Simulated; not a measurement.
**Lattice constants (Å) in related cells**

A. Si (diamond, Fd-3m)
B. CuCl (zinc blende, F-43m)

Computed with an electronic-structure code (plane waves, PAW), its PAW set soft_1. Each column's cells are at rest at that level. The structures are the rest points that the relaxations reached, not proven lowest. No Hubbard U is applied. Distinct lengths of the conventional cell; for sheets those of the run's cell.

```csv
cell,PBE,r2SCAN (own geometry)
A,5.470,5.444
B,5.421,5.358
```

With PBE the first length of A exceeds that of B by 0.049 Å. With r2SCAN (own geometry) the first length of A exceeds that of B by 0.086 Å.

The program is a quantum-chemistry and plane-wave code.
